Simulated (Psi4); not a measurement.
# BSiH4F (SMILES FB[SiH3]): B2PLYP/6-311+G(d,p) (density fitting for correlation), part 2 of 2

Psi4 1.11.

### 3 The doublet anion at the same level

bfh4si.py

```python
import psi4

psi4.set_memory(1600000000)
psi4.set_num_threads(1)
psi4.core.set_output_file('bfh4si.out', False)

mol = psi4.geometry("""
-1 2
F     -1.379400    -1.601500     0.571800
B     -0.186700    -1.168700     0.204000
Si     0.146300     0.805600    -0.161100
H      0.673400    -2.004900     0.107300
H      0.733100     0.954500    -1.522300
H      1.152900     1.303800     0.818800
H     -1.078400     1.642900    -0.064200
symmetry c1
""")

psi4.set_options({
    'reference': 'uks',
    'puream': True,
    'e_convergence': 1e-09,
    'd_convergence': 1e-08,
    'scf_type': 'pk',
    'dft_radial_points': 99,
    'dft_spherical_points': 590,
    'num_frozen_docc': 7,
    'maxiter': 200,
})

energy_value, wavefunction = psi4.energy("b2plyp/6-311+G**", return_wfn=True)
print(f'total energy {energy_value:.8f} hartree = {energy_value * 27.211386:.5f} eV')
```

On the command line:

```console
python bfh4si.py
```

bfh4si.out:

```text
=> Loading Basis Set <=

    Name: 6-311+G**
    Role: ORBITAL
    Keyword: BASIS

         ---------------------------------------------------------
                                   SCF
                              UKS Reference
                        1 Threads,   1525 MiB Core
         ---------------------------------------------------------

  ==> Geometry <==

    Molecular point group: c1
    Full point group: C1

    Geometry (in Angstrom), charge = -1, multiplicity = 2:

       Center              X                  Y                   Z               Mass
    ------------   -----------------  -----------------  -----------------  -----------------
         F           -1.013748472848    -1.297656041866     0.443824267924    18.998403162730
         B            0.178951527152    -0.864856041866     0.076024267924    11.009305360000
         SI           0.511951527152     1.109443958134    -0.289075732076    27.976926534650
         H            1.039051527152    -1.701056041866    -0.020675732076     1.007825032230
         H            1.098751527152     1.258343958134    -1.650275732076     1.007825032230
         H            1.518551527152     1.607643958134     0.690824267924     1.007825032230
         H           -0.712748472848     1.946743958134    -0.192175732076     1.007825032230

  Running in c1 symmetry.

  Rotational constants: A =      1.19146  B =      0.14518  C =      0.13546 [cm^-1]
  Rotational constants: A =  35719.04791  B =   4352.24282  C =   4061.09727 [MHz]
  Nuclear repulsion =   88.522540681025205

  Charge       = -1
  Multiplicity = 2
  Electrons    = 33
  Nalpha       = 17
  Nbeta        = 16

  ==> Algorithm <==

  SCF Algorithm Type is PK.
  DIIS enabled.
  MOM disabled.
  Fractional occupation disabled.
  Guess Type is SAD.
  Energy threshold   = 1.00e-09
  Density threshold  = 1.00e-08
  Integral threshold = 1.00e-12

  ==> Primary Basis <==

  Basis Set: 6-311+G**
    Blend: 6-311+G**
    Number of shells: 50
    Number of basis functions: 98
    Number of Cartesian functions: 101
    Spherical Harmonics?: true
    Max angular momentum: 2

  ==> DFT Potential <==

   => LibXC <=

    Version 7.1.2

   => Composite Functional: B2PLYP <=

    B2PLYP Double Hybrid Exchange-Correlation Functional

    Deriv               =              1
    GGA                 =           TRUE
    Meta                =          FALSE

    Exchange Hybrid     =           TRUE
    MP2 Hybrid          =           TRUE

   => Exchange Functionals <=

    0.4700     XC_GGA_X_B88

   => Exact (HF) Exchange <=

    0.5300               HF

   => Correlation Functionals <=

    0.7300     XC_GGA_C_LYP

   => MP2 Correlation <=

    0.2700       MP2

   => LibXC Density Thresholds  <==

    XC_GGA_C_LYP:  1.00E-14
    XC_GGA_X_B88:  1.00E-15

   => Molecular Quadrature <=

    Radial Scheme          =       TREUTLER
    Pruning Scheme         =           NONE
    Nuclear Scheme         =       TREUTLER

    Blocking Scheme        =         OCTREE
    BS radius alpha        =              1
    Pruning alpha          =              1
    Radial Points          =             99
    Spherical Points       =            590
    Total Points           =         394209
    Total Blocks           =           2810
    Max Points             =            256
    Max Functions          =             93
    Weights Tolerance      =       1.00E-15

  ==> Integral Setup <==

  Using in-core PK algorithm.
   Calculation information:
      Number of atoms:                   7
      Number of AO shells:              50
      Number of primitives:             87
      Number of atomic orbitals:       101
      Number of basis functions:        98

      Integral cutoff                 1.00e-12
      Number of threads:                 1

  Performing in-core PK
  Using 23537052 doubles for integral storage.
  We computed 726933 shell quartets total.
  Whereas there are 813450 unique shell quartets.

  ==> DiskJK: Disk-Based J/K Matrices <==

    J tasked:                  Yes
    K tasked:                  Yes
    wK tasked:                  No
    Memory [MiB]:              703
    Schwarz Cutoff:          1E-12

  Cached 50.0% of DFT collocation blocks in 0.423 [GiB].

  Minimum eigenvalue in the overlap matrix is 5.8711554310E-04.
  Reciprocal condition number of the overlap matrix is 8.5099316147E-05.
    Using symmetric orthogonalization.

  ==> Pre-Iterations <==

  SCF Guess: Superposition of Atomic Densities via on-the-fly atomic UHF (no occupation information).

   -------------------------
    Irrep   Nso     Nmo
   -------------------------
     A         98      98
   -------------------------
    Total      98      98
   -------------------------

  ==> Iterations <==

                        Total Energy        Delta E     RMS |[F,P]|

   @UKS iter SAD:  -415.50486920751632   -4.15505e+02   0.00000e+00
   @UKS iter   1:  -416.10735991533949   -6.02491e-01   5.67052e-03 DIIS/ADIIS
   @UKS iter   2:  -416.00888422299209    9.84757e-02   6.42671e-03 DIIS/ADIIS
   @UKS iter   3:  -416.26334300761624   -2.54459e-01   1.20214e-03 DIIS/ADIIS
   @UKS iter   4:  -416.27374363023756   -1.04006e-02   2.75773e-04 DIIS/ADIIS
   @UKS iter   5:  -416.27465377854389   -9.10148e-04   6.24977e-05 DIIS
   @UKS iter   6:  -416.27472089886339   -6.71203e-05   3.41514e-05 DIIS
   @UKS iter   7:  -416.27474181597438   -2.09171e-05   1.67786e-05 DIIS
   @UKS iter   8:  -416.27475015758517   -8.34161e-06   9.02226e-06 DIIS
   @UKS iter   9:  -416.27475256503180   -2.40745e-06   3.50994e-06 DIIS
   @UKS iter  10:  -416.27475290228864   -3.37257e-07   1.33981e-06 DIIS
   @UKS iter  11:  -416.27475294887205   -4.65834e-08   2.66293e-07 DIIS
   @UKS iter  12:  -416.27475295076903   -1.89698e-09   6.82150e-08 DIIS
   @UKS iter  13:  -416.27475295090437   -1.35344e-10   2.26331e-08 DIIS
   @UKS iter  14:  -416.27475295092898   -2.46132e-11   9.51981e-09 DIIS
  Energy and wave function converged.

  ==> Post-Iterations <==

   Electrons on quadrature grid:
      Nalpha   =   17.0000015040 ; deviation = 1.504e-06
      Nbeta    =   15.9999999982 ; deviation = -1.820e-09
      Ntotal   =   33.0000015022 ; deviation = 1.502e-06

   @Spin Contamination Metric:   4.466415262E-03
   @S^2 Expected:                7.500000000E-01
   @S^2 Observed:                7.544664153E-01
   @S   Expected:                5.000000000E-01
   @S   Observed:                5.000000000E-01

    Orbital Energies [Eh]
    ---------------------

    Alpha Occupied:

       1A    -67.018826     2A    -25.135864     3A     -6.909426
       4A     -5.425193     5A     -3.680410     6A     -3.679922
       7A     -3.678113     8A     -1.163843     9A     -0.454876
      10A     -0.417206    11A     -0.346961    12A     -0.345423
      13A     -0.270464    14A     -0.228967    15A     -0.228659
      16A     -0.123253    17A      0.050049

    Alpha Virtual:

      18A      0.149613    19A      0.173987    20A      0.178054
      21A      0.181298    22A      0.196389    23A      0.203759
      24A      0.209061    25A      0.245975    26A      0.263783
      27A      0.277856    28A      0.305329    29A      0.358682
      30A      0.386035    31A      0.416686    32A      0.450850
      33A      0.462651    34A      0.470144    35A      0.477449
      36A      0.489458    37A      0.548073    38A      0.585475
      39A      0.596202    40A      0.615033    41A      0.631729
      42A      0.647747    43A      0.679133    44A      0.700136
      45A      0.793998    46A      0.816894    47A      0.819059
      48A      0.863525    49A      0.932363    50A      1.073577
      51A      1.100165    52A      1.145133    53A      1.193753
      54A      1.285772    55A      1.400864    56A      1.470988
      57A      1.491521    58A      1.495563    59A      1.546874
      60A      1.555906    61A      1.605810    62A      1.638115
      63A      1.656437    64A      1.680559    65A      1.721272
      66A      1.793238    67A      1.888155    68A      1.892095
      69A      1.923711    70A      1.993429    71A      2.140984
      72A      2.175783    73A      2.197490    74A      2.267018
      75A      2.361777    76A      2.401842    77A      2.402346
      78A      2.622881    79A      2.872270    80A      2.902705
      81A      2.936972    82A      2.965773    83A      3.024384
      84A      4.183763    85A      4.218026    86A      4.377714
      87A      4.468860    88A      4.844274    89A      6.013366
      90A      6.751985    91A      6.781328    92A      6.911888
      93A     11.979096    94A     11.982769    95A     11.989710
      96A     15.060087    97A     67.793639    98A    142.406860

    Beta Occupied:

       1A    -67.019187     2A    -25.131980     3A     -6.903510
       4A     -5.425638     5A     -3.680710     6A     -3.680096
       7A     -3.678884     8A     -1.155314     9A     -0.444396
      10A     -0.413487    11A     -0.342883    12A     -0.316687
      13A     -0.255863    14A     -0.224856    15A     -0.219677
      16A     -0.115205

    Beta Virtual:

      17A      0.150222    18A      0.176465    19A      0.176888
      20A      0.177241    21A      0.191389    22A      0.195420
      23A      0.206878    24A      0.244695    25A      0.248382
      26A      0.264240    27A      0.308279    28A      0.308747
      29A      0.364718    30A      0.388966    31A      0.424791
      32A      0.453172    33A      0.464166    34A      0.470414
      35A      0.480097    36A      0.488361    37A      0.556179
      38A      0.586500    39A      0.604308    40A      0.616189
      41A      0.655791    42A      0.673484    43A      0.686352
      44A      0.706971    45A      0.798415    46A      0.824395
      47A      0.827040    48A      0.876944    49A      0.933628
      50A      1.079634    51A      1.111277    52A      1.146048
      53A      1.214277    54A      1.312507    55A      1.413184
      56A      1.476135    57A      1.493720    58A      1.497935
      59A      1.548394    60A      1.558831    61A      1.613288
      62A      1.646170    63A      1.660324    64A      1.681914
      65A      1.728357    66A      1.796197    67A      1.890919
      68A      1.894885    69A      1.927627    70A      2.002330
      71A      2.141302    72A      2.178500    73A      2.226276
      74A      2.269289    75A      2.365265    76A      2.403856
      77A      2.407304    78A      2.629930    79A      2.876875
      80A      2.908250    81A      2.937436    82A      2.968771
      83A      3.027790    84A      4.193129    85A      4.228066
      86A      4.388050    87A      4.470604    88A      4.848923
      89A      6.013262    90A      6.764759    91A      6.783680
      92A      6.914443    93A     11.979019    94A     11.982358
      95A     11.989461    96A     15.065706    97A     67.796458
      98A    142.406530

    Final Occupation by Irrep:
              A
    DOCC [    16 ]
    SOCC [     1 ]
    NA   [    17 ]
    NB   [    16 ]

  @UKS Final Energy:  -416.27475295092898

   => Energetics <=

    Nuclear Repulsion Energy =             88.5225406810252053
    One-Electron Energy =                -758.8024615689397478
    Two-Electron Energy =                 271.7674932226973397
    DFT Exchange-Correlation Energy =     -17.7623252857118175
    Empirical Dispersion Energy =           0.0000000000000000
    VV10 Nonlocal Energy =                  0.0000000000000000
    Total Energy =                       -416.2747529509289848

  UHF NO Occupations:
  HONO-2 :   15  A 1.9997148
  HONO-1 :   16  A 1.9984228
  HONO-0 :   17  A 1.0000000
  LUNO+0 :   18  A 0.0015772
  LUNO+1 :   19  A 0.0002852
  LUNO+2 :   20  A 0.0001684
  LUNO+3 :   21  A 0.0001266

Computation Completed

Properties will be evaluated at   0.000000,   0.000000,   0.000000 [a0]

Properties computed using the SCF density matrix

 Multipole Moments:

 ------------------------------------------------------------------------------------
     Multipole            Electronic (a.u.)      Nuclear  (a.u.)        Total (a.u.)
 ------------------------------------------------------------------------------------

 L = 1.  Multiply by 2.5417464519 to convert [e a0] to [Debye]
 Dipole X            :         -3.9552753            3.5563679           -0.3989074
 Dipole Y            :         -4.1908601            4.9902124            0.7993523
 Dipole Z            :          1.6228828           -1.5964849            0.0263979
 Magnitude           :                                                    0.8937494

 ------------------------------------------------------------------------------------

	total time  =         27 seconds =       0.45 minutes

   => Loading Basis Set <=

    Name: (6-311+G** AUX)
    Role: RIFIT
    Keyword: DF_BASIS_MP2

	 --------------------------------------------------------
	                          DF-MP2
	      2nd-Order Density-Fitted Moller-Plesset Theory
	              UMP2 Wavefunction,   1 Threads

	 --------------------------------------------------------

	 --------------------------------------------------------
	                 NBF =    98, NAUX =   479
	 --------------------------------------------------------
	   CLASS    FOCC     OCC    AOCC    AVIR     VIR    FVIR
	   ALPHA       7      17      10      81      81       0
	    BETA       7      16       9      82      82       0
	 --------------------------------------------------------

	-----------------------------------------------------------
	 ==================> DF-MP2 Energies <====================
	-----------------------------------------------------------
	 Reference Energy          =    -416.2747529509289848 [Eh]
	 Singles Energy            =      -0.0000000000000000 [Eh]
	 Same-Spin Energy          =      -0.1176748034520090 [Eh]
	 Opposite-Spin Energy      =      -0.3889613012919107 [Eh]
	 Correlation Energy        =      -0.5066361047439197 [Eh]
	 Total Energy              =    -416.7813890556728893 [Eh]
	-----------------------------------------------------------
	 ================> DF-SCS-MP2 Energies <==================
	-----------------------------------------------------------
	 SCS Same-Spin Scale       =       0.3333333333333333 [-]
	 SCS Opposite-Spin Scale   =       1.2000000000000000 [-]
	 SCS Same-Spin Energy      =      -0.0392249344840030 [Eh]
	 SCS Opposite-Spin Energy  =      -0.4667535615502928 [Eh]
	 SCS Correlation Energy    =      -0.5059784960342958 [Eh]
	 SCS Total Energy          =    -416.7807314469632729 [Eh]
	-----------------------------------------------------------

    B2PLYP Energy Summary
    ---------------------
    DFT Reference Energy                  =  -416.2747529509289848
    Scaled MP2 Correlation                =    -0.1367917482808583
    @Final double-hybrid DFT total energy =  -416.4115446992098555

	total time  =          0 seconds =       0.00 minutes
```

Standard output:

```text
total energy -416.41154470 hartree = -11331.13528 eV
```

Run time: 29 s. Hardware: 1 thread of Intel Xeon Platinum 8124M at 3.00GHz (Skylake/Cascade Lake), shared host; peak memory 0.84 GiB.

### 4 Results

The summary covers parts 1 to 2.

Level: B2PLYP/6-311+G** (density fitting for correlation), 7 core orbitals frozen.

```
                                                               quantity          value
                                           singlet BSiH4F: total energy  -416.42287 Eh
                      singlet BSiH4F: HOMO energy (SCF part's orbitals)       -9.44 eV
                      singlet BSiH4F: LUMO energy (SCF part's orbitals)       -0.45 eV
                    singlet BSiH4F: HOMO–LUMO gap (SCF part's orbitals)        8.99 eV
                                            doublet anion: total energy  -416.41154 Eh
doublet anion: HOMO energy (SCF part's orbitals) (highest over α and β)        1.36 eV
 doublet anion: LUMO energy (SCF part's orbitals) (lowest over α and β)        4.07 eV
                                                    doublet anion: ⟨S²⟩          0.754
                      vertical electron affinity (to the doublet anion)      -0.308 eV
```

In words: The anion lies 0.31 eV (7.1 kcal/mol) above the neutral: the electron isn't bound at this level, and such a value depends on the basis. The HOMO (doublet anion) lies at positive energy, 1.36 eV; only total energies tell whether the electron is bound.
